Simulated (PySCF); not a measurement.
# BH2F (SMILES [H]B([H])F): BCCD(T)/STO-6G

Aim: the energy change on altering one bond length of BH2F at BCCD(T)/STO-6G, from 2 runs. The job is set up through a Python script.

The results are computed with PySCF 2.14.0.

9 further runs of the same task are left out: 9 set aside as unsound or not needed.

## 1. The system as given

The species is BH2F (4 atoms), meant as a singlet with charge 0. As SMILES, `[H]B([H])F`. Geometry: relaxed at GFN2-xTB.

Bond lengths: B1–F4 1.306 Å, B1–H2 1.171 Å, B1–H3 1.171 Å. Angles: H2–B1–F4 117.3°, H3–B1–F4 117.3°, H2–B1–H3 125.4°.

## 2. The energy at BCCD(T)/STO-6G

calc.py reads:

```python
from pyscf import gto, cc
from pyscf.cc.bccd import bccd_kernel_

mol = gto.M(
    atom=[
    ('B', (0.029990, 0.049200, 0.000600)),
    ('H', (1.198420, -0.033970, 0.015630)),
    ('H', (-0.578270, 1.050180, -0.019450)),
    ('F', (-0.650140, -1.065400, 0.003230)),
],
    max_memory=1860,
    spin=0,
    verbose=4,
    basis='sto-6g',
)

myscf = mol.RHF()
myscf.conv_tol = 1e-10
myscf.kernel()
if not myscf.converged:
    myscf = myscf.newton().run(myscf.mo_coeff, myscf.mo_occ)

mycc = cc.CCSD(myscf, frozen=2).run()
mycc = bccd_kernel_(mycc, diis=True)
e_t = mycc.ccsd_t()
etot = mycc.e_tot + e_t
print('E = %.10f Eh' % etot)
```

Command:

```console
$ OMP_NUM_THREADS=1 python calc.py
```

Log:

```text
PySCF version 2.14.0

[INPUT] num. atoms = 4
[INPUT] num. electrons = 16
[INPUT] charge = 0
[INPUT] spin (= nelec alpha-beta = 2S) = 0
[INPUT] symmetry False subgroup None
[INPUT] Mole.unit = angstrom
[INPUT] Symbol           X                Y                Z      unit          X                Y                Z       unit  Magmom
[INPUT]  1 B      0.029990000000   0.049200000000   0.000600000000 AA    0.056672886476   0.092974525329   0.001133835675 Bohr   0.0
[INPUT]  2 H      1.198420000000  -0.033970000000   0.015630000000 AA    2.264685582201  -0.064193996451   0.029536419327 Bohr   0.0
[INPUT]  3 H     -0.578270000000   1.050180000000  -0.019450000000 AA   -1.092771926052   1.984552581496  -0.036755173123 Bohr   0.0
[INPUT]  4 F     -0.650140000000  -1.065400000000   0.003230000000 AA   -1.228586542625  -2.013314213112   0.006103815382 Bohr   0.0

nuclear repulsion = 27.5083481838548
number of shells = 8
number of NR pGTOs = 72
number of NR cGTOs = 12
basis = sto-6g
ecp = {}

******** <class 'pyscf.scf.hf.RHF'> ********
method = RHF
initial guess = minao
damping factor = 0
level_shift factor = 0
DIIS = <class 'pyscf.scf.diis.CDIIS'>
diis_start_cycle = 1
diis_space = 8
diis_damp = 0
SCF conv_tol = 1e-10
SCF conv_tol_grad = None
SCF max_cycles = 50
direct_scf = True
direct_scf_tol = 1e-13
Set gradient conv threshold to 1e-05
Initial guess from minao.
init E= -124.716518227634
  HOMO = -0.322934796809001  LUMO = 0.16498088702896  gap/eV = 13.27686
cycle= 1 E= -124.725631128436  delta_E= -0.00911  |g|= 0.371  |ddm|= 2.02
  HOMO = -0.356026892671413  LUMO = 0.235600677361276  gap/eV = 16.09901
cycle= 2 E= -124.781437540836  delta_E= -0.0558  |g|= 0.107  |ddm|= 0.64
  HOMO = -0.411653761039553  LUMO = 0.267436053459929  gap/eV = 18.47898
cycle= 3 E= -124.785066449973  delta_E= -0.00363  |g|= 0.0194  |ddm|= 0.143
  HOMO = -0.412662662497482  LUMO = 0.269932116067512  gap/eV = 18.57435
cycle= 4 E= -124.785264044036  delta_E= -0.000198  |g|= 0.00127  |ddm|= 0.0428
  HOMO = -0.412765770205693  LUMO = 0.269388233187571  gap/eV = 18.56236
cycle= 5 E= -124.785265013224  delta_E= -9.69e-07  |g|= 0.000422  |ddm|= 0.00263
  HOMO = -0.412795324771032  LUMO = 0.269460377832983  gap/eV = 18.56512
cycle= 6 E= -124.785265126273  delta_E= -1.13e-07  |g|= 8.53e-05  |ddm|= 0.000963
  HOMO = -0.412775835569481  LUMO = 0.269449442892119  gap/eV = 18.56430
cycle= 7 E= -124.785265133886  delta_E= -7.61e-09  |g|= 1.09e-05  |ddm|= 0.00027
  HOMO = -0.412774008221138  LUMO = 0.269444942187357  gap/eV = 18.56412
cycle= 8 E= -124.785265133993  delta_E= -1.06e-10  |g|= 9.28e-07  |ddm|= 3.24e-05
  HOMO = -0.412773688427941  LUMO = 0.269445029351256  gap/eV = 18.56412
cycle= 9 E= -124.785265133993  delta_E= -5.68e-13  |g|= 6.43e-08  |ddm|= 2.18e-06
  HOMO = -0.412773683092642  LUMO = 0.269444992809689  gap/eV = 18.56412
Extra cycle  E= -124.785265133993  delta_E= -2.84e-14  |g|= 2.99e-08  |ddm|= 1.13e-07
converged SCF energy = -124.785265133993

******** <class 'pyscf.cc.ccsd.CCSD'> ********
CC2 = 0
CCSD nocc = 6, nmo = 10
frozen orbitals 2
max_cycle = 50
direct = 0
conv_tol = 1e-07
conv_tol_normt = 1e-05
diis_space = 6
diis_start_cycle = 0
diis_start_energy_diff = 1e+09
Init t2, MP2 energy = -124.846401585608  E_corr(MP2) -0.0611364516151663
Init E_corr(CCSD) = -0.0611364516151667
cycle = 1  E_corr(CCSD) = -0.0689544667518308  dE = -0.00781801514  norm(t1,t2) = 0.0534401
cycle = 2  E_corr(CCSD) = -0.0750200262996179  dE = -0.00606555955  norm(t1,t2) = 0.0188591
cycle = 3  E_corr(CCSD) = -0.0762822032637155  dE = -0.00126217696  norm(t1,t2) = 0.0102303
cycle = 4  E_corr(CCSD) = -0.0776696940122534  dE = -0.00138749075  norm(t1,t2) = 0.00448434
cycle = 5  E_corr(CCSD) = -0.0775279159749147  dE = 0.000141778037  norm(t1,t2) = 0.00108234
cycle = 6  E_corr(CCSD) = -0.0775353429210797  dE = -7.42694617e-06  norm(t1,t2) = 0.000140368
cycle = 7  E_corr(CCSD) = -0.0775337820144413  dE = 1.56090664e-06  norm(t1,t2) = 4.78356e-05
cycle = 8  E_corr(CCSD) = -0.0775332087909675  dE = 5.73223474e-07  norm(t1,t2) = 8.74839e-06
cycle = 9  E_corr(CCSD) = -0.0775331501956273  dE = 5.85953402e-08  norm(t1,t2) = 2.69503e-06
CCSD converged
E(CCSD) = -124.8627982841889  E_corr = -0.07753315019562732
BCCD loop starts.

******** <class 'pyscf.cc.ccsd.CCSD'> ********
CC2 = 0
CCSD nocc = 6, nmo = 10
frozen orbitals 2
max_cycle = 50
direct = 0
conv_tol = 1e-07
conv_tol_normt = 1e-05
diis_space = 6
diis_start_cycle = 0
diis_start_energy_diff = 1e+09
Init E_corr(CCSD) = -0.0750668105084596
cycle = 1  E_corr(CCSD) = -0.0894713967384339  dE = -0.0144045862  norm(t1,t2) = 0.0711023
cycle = 2  E_corr(CCSD) = -0.0835113060298738  dE = 0.00596009071  norm(t1,t2) = 0.0175936
cycle = 3  E_corr(CCSD) = -0.0846369080238504  dE = -0.00112560199  norm(t1,t2) = 0.00990069
cycle = 4  E_corr(CCSD) = -0.0843213306425346  dE = 0.000315577381  norm(t1,t2) = 0.00459433
cycle = 5  E_corr(CCSD) = -0.0843240480823556  dE = -2.71743982e-06  norm(t1,t2) = 0.000706708
cycle = 6  E_corr(CCSD) = -0.0843145628750833  dE = 9.48520727e-06  norm(t1,t2) = 0.000188858
cycle = 7  E_corr(CCSD) = -0.0843125720579364  dE = 1.99081715e-06  norm(t1,t2) = 3.36099e-05
cycle = 8  E_corr(CCSD) = -0.0843125563576518  dE = 1.57002846e-08  norm(t1,t2) = 8.41918e-06
CCSD converged
E(CCSD) = -124.8613918891342  E_corr = -0.08431255635765184
BCC iter:    0  E:    -124.861391889134  dE:    1.406e-03  |t1|:    1.233e-02

******** <class 'pyscf.cc.ccsd.CCSD'> ********
CC2 = 0
CCSD nocc = 6, nmo = 10
frozen orbitals 2
max_cycle = 50
direct = 0
conv_tol = 1e-07
conv_tol_normt = 1e-05
diis_space = 6
diis_start_cycle = 0
diis_start_energy_diff = 1e+09
Init E_corr(CCSD) = -0.083004212128176
cycle = 1  E_corr(CCSD) = -0.0812129543978505  dE = 0.00179125773  norm(t1,t2) = 0.0122264
cycle = 2  E_corr(CCSD) = -0.0821278087382761  dE = -0.00091485434  norm(t1,t2) = 0.00251685
cycle = 3  E_corr(CCSD) = -0.0819886822746434  dE = 0.000139126464  norm(t1,t2) = 0.00123814
cycle = 4  E_corr(CCSD) = -0.0820399547946884  dE = -5.127252e-05  norm(t1,t2) = 0.000386668
cycle = 5  E_corr(CCSD) = -0.0820432093782649  dE = -3.25458358e-06  norm(t1,t2) = 0.00010103
cycle = 6  E_corr(CCSD) = -0.0820439176288903  dE = -7.08250625e-07  norm(t1,t2) = 2.53901e-05
cycle = 7  E_corr(CCSD) = -0.082043849890499  dE = 6.77383913e-08  norm(t1,t2) = 6.41865e-06
CCSD converged
E(CCSD) = -124.861658195738  E_corr = -0.08204384989049898
BCC iter:    1  E:    -124.861658195738  dE:   -2.663e-04  |t1|:    1.014e-03

******** <class 'pyscf.cc.ccsd.CCSD'> ********
CC2 = 0
CCSD nocc = 6, nmo = 10
frozen orbitals 2
max_cycle = 50
direct = 0
conv_tol = 1e-07
conv_tol_normt = 1e-05
diis_space = 6
diis_start_cycle = 0
diis_start_energy_diff = 1e+09
Init E_corr(CCSD) = -0.0821170255000908
cycle = 1  E_corr(CCSD) = -0.0822650499452518  dE = -0.000148024445  norm(t1,t2) = 0.000893737
cycle = 2  E_corr(CCSD) = -0.0821945994557311  dE = 7.04504895e-05  norm(t1,t2) = 0.000209068
cycle = 3  E_corr(CCSD) = -0.0822060843296166  dE = -1.14848739e-05  norm(t1,t2) = 0.000116881
cycle = 4  E_corr(CCSD) = -0.0822013163074647  dE = 4.76802215e-06  norm(t1,t2) = 5.33985e-05
cycle = 5  E_corr(CCSD) = -0.0822014044814183  dE = -8.81739535e-08  norm(t1,t2) = 9.49426e-06
CCSD converged
E(CCSD) = -124.8616402729169  E_corr = -0.08220140448141826
BCC iter:    2  E:    -124.861640272917  dE:    1.792e-05  |t1|:    7.780e-06
CCSD(T) correction = -0.00508562865299802
E = -124.8667259016 Eh
```

Run time: 0.8 s. Hardware: 1 thread of Intel Xeon Platinum 8488C (Sapphire Rapids), shared host; peak memory 0.12 GiB.

## 3. The distorted shape, same level

job.py reads:

```python
from pyscf import gto, scf, cc
from pyscf.cc.bccd import bccd_kernel_

mol = gto.M(
    atom='''
B      0.286596    -0.285398     0.008714
H      2.494609    -0.442566     0.037116
H     -1.092772     1.984553    -0.036755
F     -0.998664    -2.391687     0.013684
''',
    basis='sto-6g',
    max_memory=1860,
    unit='bohr',
    verbose=4,
)

mf = scf.RHF(mol)
mf.conv_tol = 1e-10
mf.kernel()
if not mf.converged:
    mf = mf.newton().run(mf.mo_coeff, mf.mo_occ)

mycc = cc.CCSD(mf, frozen=2).run()
mycc = bccd_kernel_(mycc, diis=True)
e_t = mycc.ccsd_t()
e_tot = mycc.e_tot + e_t
print('E = %.10f Eh' % e_tot)
```

Command:

```console
$ OMP_NUM_THREADS=1 python job.py
```

Log:

```text
PySCF version 2.14.0

[INPUT] num. atoms = 4
[INPUT] num. electrons = 16
[INPUT] charge = 0
[INPUT] spin (= nelec alpha-beta = 2S) = 0
[INPUT] symmetry False subgroup None
[INPUT] Mole.unit = bohr
[INPUT] Symbol           X                Y                Z      unit          X                Y                Z       unit  Magmom
[INPUT]  1 B      0.151660071941  -0.151026117642   0.004611250216 AA    0.286596000000  -0.285398000000   0.008714000000 Bohr   0.0
[INPUT]  2 H      1.320090232956  -0.234195841528   0.019640941361 AA    2.494609000000  -0.442566000000   0.037116000000 Bohr   0.0
[INPUT]  3 H     -0.578270039131   1.050180221463  -0.019449908387 AA   -1.092772000000   1.984553000000  -0.036755000000 Bohr   0.0
[INPUT]  4 F     -0.528470230166  -1.265626256054   0.007241260954 AA   -0.998664000000  -2.391687000000   0.013684000000 Bohr   0.0

nuclear repulsion = 26.9146694053738
number of shells = 8
number of NR pGTOs = 72
number of NR cGTOs = 12
basis = sto-6g
ecp = {}

******** <class 'pyscf.scf.hf.RHF'> ********
method = RHF
initial guess = minao
damping factor = 0
level_shift factor = 0
DIIS = <class 'pyscf.scf.diis.CDIIS'>
diis_start_cycle = 1
diis_space = 8
diis_damp = 0
SCF conv_tol = 1e-10
SCF conv_tol_grad = None
SCF max_cycles = 50
direct_scf = True
direct_scf_tol = 1e-13
Set gradient conv threshold to 1e-05
[... 1 set-up line as earlier in the session ...]
init E= -124.591759952973
  HOMO = -0.294277100003307  LUMO = 0.173618111232946  gap/eV = 12.73208
cycle= 1 E= -124.695254146753  delta_E= -0.103  |g|= 0.375  |ddm|= 2.02
[... 18 lines left out ...]
converged SCF energy = -124.757021765319
[... 12 lines left out ...]
Init t2, MP2 energy = -124.823230083023  E_corr(MP2) -0.0662083177045301
[... 10 lines left out ...]
CCSD converged
[... 25 lines left out ...]
CCSD converged
[... 23 lines left out ...]
CCSD converged
[... 3 lines left out ...]
******** <class 'pyscf.cc.ccsd.CCSD'> ********
CC2 = 0
CCSD nocc = 6, nmo = 10
frozen orbitals 2
max_cycle = 50
direct = 0
conv_tol = 1e-07
conv_tol_normt = 1e-05
diis_space = 6
diis_start_cycle = 0
diis_start_energy_diff = 1e+09
Init E_corr(CCSD) = -0.0903682672309337
cycle = 1  E_corr(CCSD) = -0.0905162015067167  dE = -0.000147934276  norm(t1,t2) = 0.000890736
cycle = 2  E_corr(CCSD) = -0.0904443653237  dE = 7.1836183e-05  norm(t1,t2) = 0.000209157
cycle = 3  E_corr(CCSD) = -0.0904566731155224  dE = -1.23077918e-05  norm(t1,t2) = 0.000118841
cycle = 4  E_corr(CCSD) = -0.0904522642293317  dE = 4.40888619e-06  norm(t1,t2) = 5.28411e-05
cycle = 5  E_corr(CCSD) = -0.0904523163442268  dE = -5.2114895e-08  norm(t1,t2) = 1.00175e-05
cycle = 6  E_corr(CCSD) = -0.0904522687155089  dE = 4.76287179e-08  norm(t1,t2) = 3.18664e-06
CCSD converged
E(CCSD) = -124.8416307017742  E_corr = -0.0904522687155089
BCC iter:    2  E:    -124.841630701774  dE:    1.848e-05  |t1|:    1.030e-05

******** <class 'pyscf.cc.ccsd.CCSD'> ********
CC2 = 0
CCSD nocc = 6, nmo = 10
frozen orbitals 2
max_cycle = 50
direct = 0
conv_tol = 1e-07
conv_tol_normt = 1e-05
diis_space = 6
diis_start_cycle = 0
diis_start_energy_diff = 1e+09
Init E_corr(CCSD) = -0.0904523819282694
cycle = 1  E_corr(CCSD) = -0.0904525454638486  dE = -1.63535579e-07  norm(t1,t2) = 8.36197e-06
cycle = 2  E_corr(CCSD) = -0.0904524070072117  dE = 1.38456637e-07  norm(t1,t2) = 1.84513e-06
cycle = 3  E_corr(CCSD) = -0.0904524694219877  dE = -6.2414776e-08  norm(t1,t2) = 6.50635e-07
CCSD converged
E(CCSD) = -124.8416306833284  E_corr = -0.09045246942198773
BCC iter:    3  E:    -124.841630683328  dE:    1.845e-08  |t1|:    5.741e-07
CCSD(T) correction = -0.00545039235682607
E = -124.8470810757 Eh
```

Wall time 0.8 s (1 thread of Intel Xeon Platinum 8488C (Sapphire Rapids), shared host); peak memory 0.1 GiB.

## 4. What came out

Level: BCCD(T)/STO-6G, 2 core orbitals frozen.

```
                                                         quantity          value
                                        first shape: total energy  -124.86673 Eh
         first shape: correlation energy (2 core orbitals frozen)      -81.5 mEh
                                      first shape: (T) correction      -5.09 mEh
                                    distorted shape: total energy  -124.84708 Eh
     distorted shape: correlation energy (2 core orbitals frozen)      -90.1 mEh
                                  distorted shape: (T) correction      -5.45 mEh
energy change with the B1–H3 bond stretched from 1.171 to 1.406 Å       0.535 eV
```

**Reading.** With the B1–H3 bond stretched from 1.171 to 1.406 Å the energy rises by 0.53 eV (51.6 kJ/mol). The first shape isn't relaxed at this level, so the change isn't measured from a minimum. The minimal basis adds a large error of its own. The triples (first shape) make up 6.2 % of the correlation energy. The triples (distorted shape) make up 6.1 % of the correlation energy.
